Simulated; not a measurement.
Input file:

```yaml
crystal:
  periodic: [false, false, false]
  atoms:
    - {symbol: Sn, position_ang: [0.000882, -0.000032, 0.001350]}
    - {symbol: H, position_ang: [1.011951, 0.999527, 1.003094]}
    - {symbol: H, position_ang: [-0.966789, -0.968467, 0.961682]}
    - {symbol: H, position_ang: [-1.066964, 0.991619, -1.039613]}
    - {symbol: H, position_ang: [0.917951, -1.018898, -1.084103]}
basis:
  gaussian: {orbitals: def2-SVPD}
total_charge: -1
magnetization: {spin_polarized: true, initial_magnetization: 1}
correlation: {method: ccsd_t, electrons: outside_noble_gas}
scf: {lower_state_search: off}
```

```sh
$ dft run in.yaml --threads 1 --pin off --events-out ev --progress --plain --max-ram 2393MiB
```

Question: Roughly how long does this take on 1 thread of Arm Neoverse V1, shared host, and how much host memory?

Answer: 2.7 s wall and 0.21 GiB.

```
these checks for a lower state are left out or cut short: stability, starts, cluster_reference, orbital_swaps, neighbouring_geometries, increment
742 factors; integrals over basis functions are off by at most 2.6e-4 eV
mean field evaluation 1: about -5864.8141 eV, gradient 1.1e1 eV
mean field evaluation 2: about -5864.8460 eV, gradient 1.1e1 eV
mean field evaluation 4: about -5865.9121 eV, gradient 1.1e0 eV
mean field evaluation 8: about -5865.9422 eV, gradient 6.3e-2 eV
a density is far from that of the atoms, so the factors are made again for it
744 factors; integrals over basis functions are off by at most 2.6e-4 eV
mean field evaluation 16: about -5865.9025 eV, gradient 1.4e-1 eV
mean field evaluation 32: about -5865.9426 eV, gradient 1.4e-4 eV
mean field -5865.94256582 eV, -215.5694132152 hartree, gradient 2.1e-6 eV, S^2 0.751977; 1 other end points of the search recorded, 0 dependent functions left out
9 core orbitals not correlated: weight in the atoms' cores, before any rotation towards them, 0.998 or more for the frozen orbitals, at most 0.001 for the correlated occupied ones
reference -5865.94256582 eV, -215.5694132152 hartree; 5, 4 occupied and 50, 51 virtual orbitals, 744 factors
second order -3.27593537 eV of doubles, -0.00000000 eV of singles
cycle   1  -3.89323022 eV  change   -6.2e-1 eV  update   7.0e-2
cycle   2  -4.14282190 eV  change   -2.5e-1 eV  update   2.8e-2
cycle   3  -4.15120474 eV  change   -8.4e-3 eV  update   9.2e-3
cycle   4  -4.14799185 eV  change    3.2e-3 eV  update   4.4e-3
cycle   5  -4.14713187 eV  change    8.6e-4 eV  update   2.2e-3
cycle   6  -4.14714725 eV  change   -1.5e-5 eV  update   1.1e-3
cycle   7  -4.14735423 eV  change   -2.1e-4 eV  update   6.0e-4
cycle   8  -4.14741795 eV  change   -6.4e-5 eV  update   3.6e-4
cycle   9  -4.14729474 eV  change    1.2e-4 eV  update   1.4e-4
cycle  10  -4.14734910 eV  change   -5.4e-5 eV  update   3.2e-5
cycle  11  -4.14735699 eV  change   -7.9e-6 eV  update   1.0e-5
perturbative correction -0.10395621 eV, -0.0038203203 hartree
Total energy: -5870.19387902 eV, -215.7256460935 hartree
Checks for a lower state left out: stability, starts, cluster_reference, orbital_swaps, neighbouring_geometries, increment
```
